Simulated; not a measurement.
in.yaml

```yaml
crystal:
  periodic: [false, false, false]
  atoms:
    - {symbol: B, position_ang: [0.000000, 0.000000, 2.222488]}
    - {symbol: C, position_ang: [0.000000, 0.000000, -0.166261]}
    - {symbol: H, position_ang: [0.000000, 0.000000, -2.056227]}
basis:
  gaussian: {orbitals: 6-31G}
magnetization: {spin_polarized: false, initial_magnetization: 2}
correlation: {method: ccsdtq, electrons: outside_noble_gas}
```

```sh
$ dft run in.yaml --threads 1 --pin off --events-out ev --progress --plain --max-ram 2393MiB
```

Problem. Roughly how long does this take on 1 thread of Arm Neoverse V2, shared host, and how much host memory?

Solution. 29 s wall and 0.21 GiB.

```
445 factors; integrals over basis functions are off by at most 1.2e-7 eV
mean field evaluation 1: about -1704.2428 eV, gradient 1.2e1 eV
mean field evaluation 2: about -1704.2432 eV, gradient 1.2e1 eV
mean field evaluation 4: about -1705.1674 eV, gradient 5.7e0 eV
mean field evaluation 8: about -1705.5506 eV, gradient 3.5e-1 eV
mean field evaluation 16: about -1698.7581 eV, gradient 3.0e1 eV
mean field evaluation 32: about -1701.5142 eV, gradient 2.3e1 eV
mean field evaluation 64: about -1705.0261 eV, gradient 8.8e-2 eV
mean field evaluation 96: about -1705.0261 eV, gradient 9.3e-2 eV
mean field evaluation 128: about -1701.4191 eV, gradient 1.1e1 eV
mean field evaluation 160: about -1703.6840 eV, gradient 4.4e-4 eV
...
mean field -1705.55164387 eV, -62.6778668476 hartree, gradient 6.1e-6 eV, S^2 2.000000; 16 other end points of the search recorded, 0 dependent functions left out
...
determinant -1705.55164387 eV, -62.6778668476 hartree, with singles and doubles -1710.20557925 eV, -62.8488958184 hartree
determinant -1705.37842694 eV, -62.6715012430 hartree, with singles and doubles -1710.00104266 eV, -62.8413792374 hartree
determinant -1705.26912795 eV, -62.6674845790 hartree, with singles and doubles -1709.97897060 eV, -62.8405681043 hartree
determinant -1705.02408865 eV, -62.6584795512 hartree, with singles and doubles -1708.95862789 eV, -62.8030712014 hartree
determinant -1704.95926771 eV, -62.6560974256 hartree, with singles and doubles -1708.88382229 eV, -62.8003221462 hartree
determinant -1704.66101748 eV, -62.6451369316 hartree, with singles and doubles -1708.90709637 eV, -62.8011774527 hartree
determinant -1703.68396434 eV, -62.6092308909 hartree, with singles and doubles -1707.29520239 eV, -62.7419414414 hartree
determinant -1703.57432800 eV, -62.6052018298 hartree, with singles and doubles -1706.84504656 eV, -62.7253985201 hartree
determinant -1703.19412905 eV, -62.5912297762 hartree, with singles and doubles -1706.27853256 eV, -62.7045795145 hartree
determinant -1703.11735279 eV, -62.5884083007 hartree, with singles and doubles -1707.91466110 eV, -62.7647061294 hartree
determinant -1705.55164387 eV, -62.6778668476 hartree, with singles and doubles -1710.20595896 eV, -62.8489097727 hartree
determinant -1705.37842694 eV, -62.6715012430 hartree, with singles and doubles -1710.10948059 eV, -62.8453642577 hartree
determinant -1705.26912795 eV, -62.6674845790 hartree, with singles and doubles -1710.12167405 eV, -62.8458123593 hartree
...
determinant -1705.28678584 eV, -62.6681334946 hartree, with singles and doubles -1710.22817534 eV, -62.8497262094 hartree
determinant -1705.28678584 eV, -62.6681334946 hartree, with singles and doubles -1710.21604221 eV, -62.8492803250 hartree
unrestricted determinant -1706.84315684 eV, -62.7253290741 hartree, S^2 2.8350
2 core orbitals not correlated: weight in the atoms' cores, before any rotation towards them, 1.000 or more for the frozen orbitals, at most 0.000 for the correlated occupied ones
reference -1705.55164387 eV, -62.6778668476 hartree; 5, 3 occupied and 13, 15 virtual orbitals, 445 factors
second order -3.02070362 eV of doubles, -0.10298388 eV of singles
...
cycle  29  -5.07203555 eV  change    1.0e-5 eV  update   1.5e-5
cycle  30  -5.07203383 eV  change    1.7e-6 eV  update   1.0e-5
cycle  31  -5.07203751 eV  change   -3.7e-6 eV  update   5.9e-6
cycle  32  -5.07203616 eV  change    1.4e-6 eV  update   4.3e-6
cycle  33  -5.07203639 eV  change   -2.3e-7 eV  update   2.7e-6
cycle  34  -5.07203625 eV  change    1.4e-7 eV  update   2.4e-6
cycle  35  -5.07203498 eV  change    1.3e-6 eV  update   1.8e-6
cycle  36  -5.07203386 eV  change    1.1e-6 eV  update   1.7e-6
cycle  37  -5.07203308 eV  change    7.9e-7 eV  update   7.1e-7
cycle  38  -5.07203292 eV  change    1.5e-7 eV  update   5.9e-7
Total energy: -1710.62367679 eV, -62.8642606196 hartree
```

The T1 diagnostic is 0.084.

For the same geometry and basis full CI lies 0.5 meV higher.
